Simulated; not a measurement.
in.yaml

```yaml
crystal:
  periodic: [false, false, false]
  atoms:
    - {symbol: Ge, position_ang: [0.000000, -0.021938, 0.687166]}
    - {symbol: N, position_ang: [0.000000, 0.374628, -1.228580]}
    - {symbol: N, position_ang: [0.000000, -0.360400, -2.231759]}
    - {symbol: H, position_ang: [0.000000, 1.383317, -1.436414]}
basis:
  gaussian: {orbitals: STO-3G, fitting: {mean_field: def2-universal-jkfit}, point_charges: [{charge: 0.50, position_ang: [3.780, 0.870, 0.836]}]}
magnetization: {spin_polarized: false, initial_magnetization: 1}
hamiltonian: {xc: pbe0}
correlation: {method: sc_nevpt2, electrons: outside_noble_gas, active_space: {window: {electrons: 3, orbitals: 3}}}
accuracy: high
```

```sh
$ dft run in.yaml --threads 1 --pin off --events-out ev --progress --plain --max-ram 2393MiB
```

(1) How does this run end?

Answers

(1) Refused. The input was made wrong on purpose (active space on a functional), so the run isn't a sound calculation of what was asked.
```
Error: invalid value for `correlation.active_space`: it starts from restricted Hartree–Fock orbitals; set hamiltonian.xc: hf without magnetization.spin_polarized
```

Cost: the calculation behind this (4 atoms in its input) lasted 0.03 s of wall time on one thread of Arm Neoverse N1. The host was shared, so the time is rough. The program was a development build.
